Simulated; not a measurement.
A run for the program: U-wB97X-V/cc-pVTZ on CH4O (SMILES CO), a point of a bond scan (R = 2.598 Å).

Input:
```yaml
crystal:
  periodic: [false, false, false]
  atoms:
    - {symbol: C, position_ang: [-0.62975669, 0.15473928, 0.15036511]}
    - {symbol: O, position_ang: [0.67883928, -0.24765555, -0.22921204]}
    - {symbol: H, position_ang: [-0.79856416, 0.05001788, 1.22795987]}
    - {symbol: H, position_ang: [-1.32460837, -0.50222009, -0.37088788]}
    - {symbol: H, position_ang: [-0.84623247, 1.18809559, -0.14286853]}
    - {symbol: H, position_ang: [2.40249665, 1.27668583, 0.97637657]}
basis:
  gaussian:
    orbitals: cc-pVTZ
hamiltonian:
  xc: {name: wB97X-V}
magnetization: {spin_polarized: true, initial_magnetization: 0}
```

It printed:

```
WARN dft: RAYON_NUM_THREADS=1 ignored (pool sized by the plan → 1); use --threads N
Functional definition: wB97X-V
integrals: 0.03 GiB planned
571 factors; their error is unknown
integrals: 0.06 GiB planned
150 factors; integrals over basis functions are off by at most 3.9e-5 eV
mean field: 0.46 GiB planned
mean field evaluation 1: about -3132.2713 eV, gradient 3.9e1 eV
mean field evaluation 2: about -3109.5720 eV, gradient 7.8e1 eV
mean field evaluation 4: about -3141.6456 eV, gradient 1.1e1 eV
mean field evaluation 8: about -3142.1505 eV, gradient 1.7e-1 eV
mean field evaluation 16: about -3142.1385 eV, gradient 3.8e-5 eV
mean field evaluation 32: about -3144.3451 eV, gradient 7.5e-6 eV
mean field evaluation 64: about -3144.3451 eV, gradient 5.8e-5 eV
mean field -3144.34514853 eV, -115.5525528948 hartree, gradient 3.9e-6 eV, S^2 0.974206; 5 other end points of the search recorded, 0 dependent functions left out
reference -3144.34514851 eV, -115.5525528939 hartree; 9, 9 occupied and 107, 107 virtual orbitals, 571 factors
Total energy: -3144.34514851 eV, -115.5525528939 hartree
```

Self-consistency was reached. Its determinant has ⟨S²⟩ = 0.97, a mixture of spin states.

Cost: around 20 core-seconds (rough).
